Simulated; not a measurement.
Born–Oppenheimer molecular dynamics of C$_{2}$H$_{3}$NOS (8 atoms, charge 0, multiplicity 1). It starts from a relaxed structure.

All numbers below come from RKS PBE/6-31G.

```json
{
  "ensemble": "NVT, Langevin thermostat",
  "time step": "0.5 fs",
  "steps asked": "500",
  "set temperature": "300 K",
  "friction": "0.01 /fs",
  "masses": "H 2.014 u",
  "seed": "385647"
}
```

Frames 2.5 fs apart, positions in Å, forces in eV/Å.

Velocities at 160.0 fs (Å/ps):

```
O 5.37 6.00 3.63
C 3.51 -3.06 8.15
N -0.84 0.66 -11.34
C -0.43 -6.08 -5.11
S -1.84 5.03 0.95
H -1.76 -13.68 -5.15
H 7.60 8.54 -13.71
H 7.21 -13.94 9.37
```

```xyz
8
Properties=species:S:1:pos:R:3:forces:R:3 time_fs=160.0 energy_less_start_eV=0.282 T=380
O 0.002 1.906 1.071 0.00 -1.91 -1.31
C 0.068 0.755 0.204 -0.21 4.93 1.97
N 0.161 -0.456 0.548 0.17 -2.51 0.81
C 0.179 -0.967 -0.825 0.18 -0.48 -0.96
S 0.052 0.931 -1.564 0.03 -0.15 -0.96
H -0.068 1.524 1.984 0.04 0.16 0.19
H -0.759 -1.477 -1.130 0.59 -0.09 0.07
H 1.157 -1.399 -1.156 -0.81 0.06 0.20
8
Properties=species:S:1:pos:R:3:forces:R:3 time_fs=162.5 energy_less_start_eV=0.287 T=399
O 0.017 1.916 1.076 0.00 -2.29 -0.96
C 0.078 0.761 0.230 -0.23 4.79 0.42
N 0.159 -0.460 0.522 0.13 -2.68 1.47
C 0.179 -0.980 -0.838 1.11 0.40 -0.64
S 0.047 0.944 -1.563 0.17 -0.25 -0.69
H -0.077 1.498 1.971 0.03 0.41 0.46
H -0.735 -1.456 -1.161 -0.28 -0.60 -0.14
H 1.165 -1.433 -1.130 -0.93 0.20 0.07
8
Properties=species:S:1:pos:R:3:forces:R:3 time_fs=165.0 energy_less_start_eV=0.235 T=494
O 0.032 1.920 1.077 -0.08 -2.07 -0.10
C 0.089 0.790 0.262 -0.09 1.67 -1.13
N 0.159 -0.476 0.503 -0.01 -0.58 1.61
C 0.191 -0.993 -0.852 0.82 1.24 -0.17
S 0.045 0.958 -1.564 0.31 -0.36 -0.33
H -0.089 1.486 1.966 0.04 0.67 0.56
H -0.717 -1.454 -1.193 -0.48 -0.69 -0.19
H 1.165 -1.461 -1.095 -0.51 0.10 -0.25
8
Properties=species:S:1:pos:R:3:forces:R:3 time_fs=167.5 energy_less_start_eV=0.318 T=450
O 0.046 1.916 1.080 -0.25 -1.08 1.21
C 0.098 0.830 0.288 0.07 -2.31 -2.56
N 0.158 -0.494 0.492 -0.07 1.81 1.59
C 0.213 -0.995 -0.868 -0.83 1.65 0.10
S 0.045 0.971 -1.567 0.46 -0.44 -0.03
H -0.101 1.497 1.982 0.11 0.84 0.27
H -0.708 -1.468 -1.227 0.11 -0.30 0.01
H 1.154 -1.488 -1.065 0.41 -0.17 -0.59
8
Properties=species:S:1:pos:R:3:forces:R:3 time_fs=170.0 energy_less_start_eV=0.482 T=230
O 0.058 1.908 1.087 -0.38 0.12 2.05
C 0.106 0.860 0.302 0.12 -4.82 -3.38
N 0.156 -0.504 0.491 0.00 2.91 1.32
C 0.236 -0.990 -0.881 -2.19 1.48 0.09
S 0.048 0.981 -1.570 0.58 -0.48 0.15
H -0.117 1.531 2.004 0.16 0.73 0.05
H -0.700 -1.493 -1.266 0.87 0.26 0.38
H 1.152 -1.514 -1.061 0.85 -0.20 -0.66
8
Properties=species:S:1:pos:R:3:forces:R:3 time_fs=172.5 energy_less_start_eV=0.416 T=249
O 0.067 1.906 1.098 -0.31 0.38 1.47
C 0.116 0.866 0.295 -0.03 -4.63 -2.52
N 0.155 -0.497 0.495 0.10 2.74 0.78
C 0.248 -0.977 -0.892 -1.94 0.89 0.03
S 0.051 0.987 -1.572 0.64 -0.50 0.15
H -0.128 1.583 2.025 0.15 0.36 -0.02
H -0.675 -1.511 -1.296 0.95 0.52 0.56
H 1.167 -1.530 -1.075 0.44 0.24 -0.46
8
Properties=species:S:1:pos:R:3:forces:R:3 time_fs=175.0 energy_less_start_eV=0.238 T=386
O 0.075 1.907 1.112 -0.09 -0.13 -0.18
C 0.125 0.847 0.278 -0.26 -2.21 -0.72
N 0.156 -0.479 0.501 0.19 1.46 0.28
C 0.251 -0.958 -0.901 -0.72 0.19 -0.04
S 0.055 0.991 -1.573 0.65 -0.48 0.05
H -0.121 1.639 2.042 0.06 -0.13 0.21
H -0.635 -1.513 -1.314 0.43 0.45 0.53
H 1.185 -1.539 -1.103 -0.27 0.85 -0.14
8
Properties=species:S:1:pos:R:3:forces:R:3 time_fs=177.5 energy_less_start_eV=0.242 T=398
O 0.083 1.909 1.125 0.03 -0.73 -1.20
C 0.135 0.818 0.258 -0.51 1.24 0.92
N 0.155 -0.455 0.511 0.35 -0.82 -0.07
C 0.249 -0.936 -0.909 0.78 -0.15 0.08
S 0.058 0.992 -1.572 0.63 -0.43 -0.11
H -0.101 1.683 2.070 0.07 -0.43 -0.07
H -0.590 -1.502 -1.311 -0.58 0.00 0.22
H 1.199 -1.534 -1.145 -0.78 1.32 0.23
8
Properties=species:S:1:pos:R:3:forces:R:3 time_fs=180.0 energy_less_start_eV=0.412 T=274
O 0.092 1.909 1.135 0.06 -0.99 -1.60
C 0.144 0.793 0.239 -0.67 4.40 1.93
N 0.155 -0.436 0.516 0.49 -3.22 -0.08
C 0.248 -0.917 -0.915 1.35 -0.13 0.14
S 0.061 0.993 -1.573 0.56 -0.34 -0.27
H -0.079 1.717 2.099 0.12 -0.63 -0.54
H -0.560 -1.497 -1.301 -1.27 -0.36 -0.02
H 1.197 -1.493 -1.189 -0.64 1.26 0.43
8
Properties=species:S:1:pos:R:3:forces:R:3 time_fs=182.5 energy_less_start_eV=0.412 T=262
O 0.097 1.907 1.141 0.10 -0.89 -2.13
C 0.147 0.790 0.224 -0.67 4.98 2.63
N 0.157 -0.431 0.517 0.59 -3.47 -0.21
C 0.255 -0.899 -0.921 -0.36 -0.07 0.10
S 0.067 0.995 -1.576 0.45 -0.21 -0.37
H -0.057 1.729 2.104 0.08 -0.79 -0.38
H -0.571 -1.501 -1.290 -0.65 0.00 0.15
H 1.177 -1.406 -1.218 0.47 0.45 0.20
8
Properties=species:S:1:pos:R:3:forces:R:3 time_fs=185.0 energy_less_start_eV=0.289 T=367
O 0.104 1.902 1.140 0.05 -0.59 -2.12
C 0.143 0.809 0.223 -0.50 2.95 2.85
N 0.163 -0.440 0.519 0.59 -1.59 -0.60
C 0.259 -0.883 -0.926 -2.37 -0.04 0.28
S 0.074 0.997 -1.579 0.29 -0.05 -0.29
H -0.033 1.717 2.100 0.05 -0.79 -0.21
H -0.612 -1.501 -1.268 0.45 0.50 0.28
H 1.174 -1.311 -1.240 1.43 -0.39 -0.19
8
Properties=species:S:1:pos:R:3:forces:R:3 time_fs=187.5 energy_less_start_eV=0.145 T=521
O 0.116 1.895 1.131 -0.07 -0.01 -1.19
C 0.140 0.840 0.237 -0.22 -0.05 2.10
N 0.171 -0.454 0.521 0.47 0.65 -0.87
C 0.250 -0.869 -0.932 -1.92 -0.16 0.31
S 0.081 0.999 -1.579 0.09 0.14 -0.10
H -0.005 1.681 2.090 0.07 -0.58 -0.26
H -0.648 -1.485 -1.236 0.92 0.49 0.08
H 1.204 -1.231 -1.267 0.66 -0.49 -0.07
```

Of the whole run (250 fs, mean temperature of the second half 338 K): The mean temperature of the second half is 13 % above the set value. A run of 0.25 ps of so small a system gives no equilibrium averages. Limits of this set-up: no polarisation functions.

Run time: 19 min on 1 thread of Arm Neoverse V1, on a shared host, peak memory 0.1 GiB.
